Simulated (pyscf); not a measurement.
H₂C⁻–Br + hydrogen fluoride (HF) → bromomethane (H₃C–Br) + fluoride (F⁻), a proton transfer (singlet surface; F–H broken, C–H formed). Structures and frequencies: ωB97X-D3(BJ)/def2-SVPD in PySCF. Correlated levels are frozen-core, on RHF or UHF. ΔMP2 is the change of the MP2 total energy from the triple- to the quadruple-zeta basis. Energies in eV from the separated reactants.

Small-basis levels: PySCF, no dispersion term, spherical d functions, LANL2DZ on Br. 

Problem. Quick HF/3-21G single points give ΔE‡ = -0.16 eV and ΔE = +0.61 eV. What does CCSD(T)/def2-TZVPPD + ΔMP2(QZVPPD) give, and how far is the quick result from it?

Solution. CCSD(T)/def2-TZVPPD + ΔMP2(QZVPPD) gives ΔE‡ = -0.46 eV and ΔE = -1.04 eV. HF/3-21G lies 0.30 eV over it in the barrier and 1.65 eV over it in the reaction energy, so on this step it does not hold to within 0.13 eV. CCSD(T)/def2-TZVPPD + ΔMP2(QZVPPD) has limits of its own. On the reactant side the descent ends in a bound adduct, 0.68 eV under the separated species and 0.11 eV under the saddle at ωB97X-D3(BJ)/def2-TZVPD. On the product side the descent ends in a bound adduct, 0.73 eV under the separated species and 1.45 eV under the saddle at ωB97X-D3(BJ)/def2-TZVPD. At CCSD(T) the saddle lies under the separated reactants, which points to a path from their complex (located at ωB97X-D3(BJ) alone). At ωB97X-D3(BJ) the barrier from the zero used here is -0.57 eV. This is the saddle that the search found; another between the same sides may lie lower. The angle at the transferred H is 175°. The CCSD(T) − MP2 part came from the unnamed code, without density fitting, on the same reference. The frozen core leaves the outer d or s,p core shells of the metals and heavy elements correlated in the MP2 and CC values, and def2-TZVPP describes them poorly, which can shift differences by a few kcal/mol. In the def2 sets elements up to Kr have no core potential.
